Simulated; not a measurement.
Input file:

```yaml
crystal:
  periodic: [false, false, false]
  atoms:
    - {symbol: Ge, position_ang: [-0.460483, 0.000000, 0.000000]}
    - {symbol: H, position_ang: [-0.971933, 1.446599, 0.000000]}
    - {symbol: H, position_ang: [-0.971933, -0.723300, 1.252792]}
    - {symbol: H, position_ang: [-0.971933, -0.723299, -1.252792]}
    - {symbol: H, position_ang: [1.242517, 0.000000, 0.000000]}
    - {symbol: N, position_ang: [2.508517, 0.000000, 0.000000]}
basis:
  gaussian: {orbitals: cc-pVDZ, fitting: {mean_field: def2-universal-jkfit}}
magnetization: {spin_polarized: true, initial_magnetization: 3}
correlation: {method: ccsd, electrons: valence}
accuracy: high
```

```sh
$ dft run in.yaml --threads 1 --pin off --events-out ev --progress --plain --max-ram 2393MiB
```

Log:

```
415 factors; integrals over basis functions are off by at most 3.7e-1 eV
mean field evaluation 1: about -58012.9529 eV, gradient 9.6e0 eV
mean field evaluation 2: about -58013.8594 eV, gradient 3.6e0 eV
mean field evaluation 4: about -58014.0453 eV, gradient 5.7e-1 eV
mean field evaluation 8: about -58012.9530 eV, gradient 9.6e0 eV
mean field -58014.05214213 eV, -2131.9770928862 hartree, gradient 6.2e-8 eV, S^2 3.793342; 0 other end points of the search recorded, 0 dependent functions left out
10 core orbitals not correlated: weight in the atoms' cores, before any rotation towards them, 1.000 or more for the frozen orbitals, at most 0.000 for the correlated occupied ones
reference -58014.05214213 eV, -2131.9770928862 hartree; 13, 10 occupied and 38, 41 virtual orbitals, 415 factors
second order -6.03358004 eV of doubles, -0.00000000 eV of singles
cycle   1  -6.91623582 eV  change   -8.8e-1 eV  update   7.2e-2
cycle   2  -7.26711881 eV  change   -3.5e-1 eV  update   2.7e-2
cycle   3  -7.30279620 eV  change   -3.6e-2 eV  update   1.0e-2
cycle   4  -7.30380997 eV  change   -1.0e-3 eV  update   4.5e-3
cycle   5  -7.30499113 eV  change   -1.2e-3 eV  update   2.0e-3
cycle   6  -7.30530308 eV  change   -3.1e-4 eV  update   8.6e-4
cycle   7  -7.30567063 eV  change   -3.7e-4 eV  update   3.4e-4
cycle   8  -7.30572778 eV  change   -5.7e-5 eV  update   9.3e-5
cycle   9  -7.30569891 eV  change    2.9e-5 eV  update   3.0e-5
cycle  10  -7.30569228 eV  change    6.6e-6 eV  update   1.0e-5
cycle  11  -7.30569113 eV  change    1.1e-6 eV  update   4.2e-6
cycle  12  -7.30569166 eV  change   -5.3e-7 eV  update   1.4e-6
cycle  13  -7.30569180 eV  change   -1.4e-7 eV  update   6.1e-7
cycle  14  -7.30569136 eV  change    4.4e-7 eV  update   2.1e-7
cycle  15  -7.30569122 eV  change    1.4e-7 eV  update   8.6e-8
cycle  16  -7.30569117 eV  change    5.3e-8 eV  update   3.9e-8
cycle  17  -7.30569113 eV  change    3.8e-8 eV  update   2.2e-8
cycle  18  -7.30569106 eV  change    6.7e-8 eV  update   5.0e-8
cycle  19  -7.30569104 eV  change    2.6e-8 eV  update   1.6e-8
cycle  20  -7.30569103 eV  change    3.5e-9 eV  update   5.1e-9
cycle  21  -7.30569103 eV  change   5.5e-10 eV  update   2.3e-9
Total energy: -58021.35783316 eV, -2132.2455720796 hartree
```

Ran on 1 thread of Arm Neoverse V2, shared host: 2.7 s wall, 0.18 GiB peak host memory.
